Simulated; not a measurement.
`CCNCO` → `COCCN`  (isomerisation)

Isolated molecules relaxed with PBE0-D4/def2-TZVP; ΔE leaves out vibrations. CCSD(T)/CBS is the MP2 limit (def2-TZVPP, def2-QZVPP) plus CCSD(T) − MP2 in def2-TZVPP, frozen cores. One conformer a species, not always the lowest.

`CCNCO`:

```xyz
14

C    -0.227   -1.549   -0.839
C    -0.976   -0.298   -0.399
N    -0.163    0.881   -0.170
C     0.788    0.787    0.905
O     1.216    2.064    1.292
H     0.490   -1.876   -0.082
H     0.324   -1.367   -1.767
H    -0.920   -2.375   -1.019
H    -1.524   -0.505    0.527
H    -1.730   -0.040   -1.148
H     0.300    1.172   -1.023
H     0.290    0.253    1.729
H     1.709    0.242    0.660
H     0.422    2.609    1.334
```

`COCCN`:

```xyz
14

C     1.356    1.311   -0.324
O     1.206   -0.083   -0.284
C     0.319   -0.530    0.716
C    -1.143   -0.353    0.333
N    -1.539   -1.013   -0.896
H     1.696    1.702    0.645
H     2.110    1.534   -1.079
H     0.427    1.829   -0.597
H     0.530   -0.018    1.668
H     0.536   -1.594    0.851
H    -1.377    0.713    0.243
H    -1.764   -0.727    1.155
H    -1.459   -2.018   -0.795
H    -0.897   -0.751   -1.636
```

| species | CCSD(T)/CBS(def2) energy (Eh) |
| --- | --- |
| `CCNCO` | -249.43781 |
| `COCCN` | -249.42434 |

Task: Work out ΔE.

Result: ΔE = (-249.42434) − (-249.43781) = 0.01347 Eh = +8.5 kcal/mol.

Largest T1 diagnostic among the species: 0.010.

In def2-TZVPP, CCSD(T) changes the Hartree–Fock value by +0.7 kcal/mol (the triples alone add +0.0 kcal/mol) and MP2 changes it by +1.5 kcal/mol. Leaving LDA and LC-ωPBE aside and taking each functional with its dispersion term where it has one, the values, not all of them listed here, spread over 1.8 kcal/mol, from BLYP-D4 to PBE-QIDH.

Wall times of runs on species here (14 atoms): BLYP-D4/def2-TZVPP single point (2 runs), 2.2 to 4.1 s each; LC-wPBE/def2-TZVPP single point (2 runs), 2.7 to 5.5 s each; PBE0-D4/def2-TZVPP single point (2 runs), 2.8 to 5.5 s each; MP2/def2-QZVPP single point (2 runs), 36 to 54 s each; PBE0-D4/def2-TZVP vibrational analysis (2 runs), 2.6 to 5.1 min each; CCSD(T)/def2-TZVPP single point (2 runs), 4.4 to 7.7 min each. They ran on 4 threads of Arm Neoverse N1 or Arm Neoverse V2. The hosts were shared with other jobs. The program was a development build.
